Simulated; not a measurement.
System: C6H12N, charge 0, multiplicity 2. It need not be the lowest isomer of its formula. 
Geometry from a B3LYP-D3(BJ)/def2-TZVP optimisation:
SMILES: NC1[CH]CCCC1
```xyz
19

C     -1.8915     0.1292     0.0163
C     -1.2147    -1.2489     0.1963
C      0.1881    -1.0812     0.6620
C      1.0669    -0.1773    -0.1283
C      0.3849     1.1973    -0.2840
C     -1.0298     1.0531    -0.8461
N      2.3725    -0.0176     0.5120
H     -2.0373     0.5843     1.0006
H     -2.8815     0.0029    -0.4297
H     -1.7897    -1.8690     0.8854
H     -1.2313    -1.7574    -0.7785
H      0.4794    -1.3371     1.6727
H      1.1483    -0.5931    -1.1518
H      0.3570     1.6731     0.7002
H      0.9924     1.8336    -0.9360
H     -0.9771     0.6501    -1.8639
H     -1.4989     2.0367    -0.9260
H      2.9706     0.5811    -0.0461
H      2.8374    -0.9151     0.5913
```
Charge 0, spin multiplicity 2.


Property: enthalpy of formation at 298 K (from the atomisation energy, B3LYP-D3(BJ)/def2-TZVP harmonic zero-point and thermal terms from the program, and the atoms' enthalpies of formation in the G2/97 table; no spin-orbit terms, and no core term in the frozen-core levels), in kJ/mol. Cores are frozen in the correlated levels unless marked. UHF or UKS for open shells. No spin-orbit coupling. No relativistic terms. The coupled-cluster limit lacks core correlation, which all-electron functionals hold. Basis-set limits of correlation are two-point, X^-3; Hartree-Fock from the larger set. [CCSD(T)-MP2]/basis is that difference in the basis named.

```csv
level,program,enthalpy of formation at 298 K (kJ/mol),minus last row
PBE0/def2-TZVP,unnamed code,58.0,-50.1
BHLYP/def2-TZVPD,unnamed code,330.1,222.0
B2GP-PLYP/def2-TZVPD,unnamed code,215.5,107.4
B2PLYP/def2-TZVPD,unnamed code,203.7,95.6
PBE-QIDH/def2-TZVPD,unnamed code,123.1,15.0
SCS-MP2/STO-3G,unnamed code,46.0,-62.1
SCS-MP2/6-31G,unnamed code,1147.5,1039.4
CCSD(T)/STO-3G,unnamed code,-24.1,-132.2
"RI-MP2/CBS(cc-pVTZ,cc-pVQZ)+[CCSD(T)-MP2]/cc-pVDZ",unnamed code,104.8,-3.3
"RI-MP2/CBS(cc-pVTZ,cc-pVQZ)+[CCSD(T)-MP2]/cc-pVTZ",unnamed code,108.1,0.0
```
